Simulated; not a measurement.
Input file:

```yaml
crystal:
  periodic: [false, false, false]
  atoms:
    - {symbol: Ge, position_ang: [0.000000, 0.325086, 1.226603]}
    - {symbol: Ge, position_ang: [0.000000, 0.325086, -1.226603]}
    - {symbol: Si, position_ang: [0.000000, -1.681598, 0.000000]}
basis:
  gaussian: {orbitals: cc-pVDZ}
total_charge: 1
magnetization: {spin_polarized: false, initial_magnetization: 3}
correlation: {method: bccd_t, electrons: outside_noble_gas}
```

```sh
$ dft run in.yaml --threads 1 --pin off --events-out ev --progress --plain --max-ram 2393MiB
```

Log:

```
843 factors; integrals over basis functions are off by at most 7.9e-4 eV
mean field evaluation 1: about -120798.3416 eV, gradient 8.5e0 eV
mean field evaluation 2: about -120798.4513 eV, gradient 8.4e0 eV
mean field evaluation 4: about -120798.8742 eV, gradient 1.3e0 eV
mean field evaluation 8: about -120798.8911 eV, gradient 6.6e-2 eV
mean field evaluation 16: about -120798.3417 eV, gradient 8.5e0 eV
mean field evaluation 32: about -120798.6178 eV, gradient 1.9e-6 eV
mean field evaluation 64: about -120798.5796 eV, gradient 6.0e-1 eV
mean field evaluation 96: about -120798.8875 eV, gradient 3.8e-1 eV
mean field evaluation 128: about -120797.5211 eV, gradient 7.6e0 eV
mean field evaluation 160: about -120795.1924 eV, gradient 5.6e0 eV
...
mean field -120798.89140688 eV, -4439.2773787734 hartree, gradient 2.3e-6 eV, S^2 3.750000; 25 other end points of the search recorded, 0 dependent functions left out
...
mean field evaluation 992: about -120798.7087 eV, gradient 2.7e-1 eV
determinant -120798.89140688 eV, -4439.2773787734 hartree, with singles and doubles -120805.33165002 eV, -4439.5140533435 hartree
determinant -120798.61780266 eV, -4439.2673240036 hartree, with singles and doubles -120804.88429256 eV, -4439.4976132599 hartree
determinant -120797.98938742 eV, -4439.2442301696 hartree, with singles and doubles -120804.14687632 eV, -4439.4705137129 hartree
determinant -120797.62567593 eV, -4439.2308640191 hartree, with singles and doubles -120803.87536800 eV, -4439.4605359663 hartree
determinant -120796.39219230 eV, -4439.1855343316 hartree, with singles and doubles -120802.71876619 eV, -4439.4180316336 hartree
determinant -120796.13147936 eV, -4439.1759533079 hartree, with singles and doubles -120802.67084562 eV, -4439.4162705854 hartree
determinant -120796.04365048 eV, -4439.1727256561 hartree, with singles and doubles -120802.72572970 eV, -4439.4182875381 hartree
determinant -120796.02262821 eV, -4439.1719531018 hartree, with singles and doubles -120802.45298978 eV, -4439.4082645308 hartree
determinant -120795.98766082 eV, -4439.1706680739 hartree, with singles and doubles -120802.35423502 eV, -4439.4046353605 hartree
determinant -120795.83629260 eV, -4439.1651053945 hartree, with singles and doubles -120802.55833709 eV, -4439.4121359731 hartree
determinant -120795.72883642 eV, -4439.1611564527 hartree, with singles and doubles -120802.33828199 eV, -4439.4040490975 hartree
determinant -120795.64670781 eV, -4439.1581382821 hartree, with singles and doubles -120801.90298804 eV, -4439.3880523395 hartree
determinant -120795.57267862 eV, -4439.1554177594 hartree, with singles and doubles -120802.41554874 eV, -4439.4068885979 hartree
determinant -120798.89140688 eV, -4439.2773787734 hartree, with singles and doubles -120805.33169093 eV, -4439.5140548468 hartree
determinant -120798.61780266 eV, -4439.2673240036 hartree, with singles and doubles -120804.88394563 eV, -4439.4976005107 hartree
33 core orbitals not correlated: weight in the atoms' cores, before any rotation towards them, 0.999 or more for the frozen orbitals, at most 0.001 for the correlated occupied ones
reference -120798.89140688 eV, -4439.2773787734 hartree; 7, 4 occupied and 32, 35 virtual orbitals, 843 factors
second order -5.71489415 eV of doubles, -0.17402022 eV of singles
cycle   1  -6.43831099 eV  change    2.0e-3 eV  update   4.7e-3
cycle   2  -6.43917263 eV  change   -8.6e-4 eV  update   1.9e-3
cycle   3  -6.43774676 eV  change    1.4e-3 eV  update   1.1e-3
cycle   4  -6.43696001 eV  change    7.9e-4 eV  update   4.4e-4
cycle   5  -6.43716543 eV  change   -2.1e-4 eV  update   1.8e-4
cycle   6  -6.43710062 eV  change    6.5e-5 eV  update   8.1e-5
cycle   7  -6.43708394 eV  change    1.7e-5 eV  update   3.6e-5
cycle   8  -6.43708538 eV  change   -1.4e-6 eV  update   1.6e-5
cycle   9  -6.43708842 eV  change   -3.0e-6 eV  update   7.0e-6
perturbative correction -0.44870495 eV, -0.0164896029 hartree
Total energy: -120805.77720026 eV, -4439.5304270127 hartree
```

Ran on 1 thread of Arm Neoverse V2, shared host: 54 s wall, 0.24 GiB peak host memory.
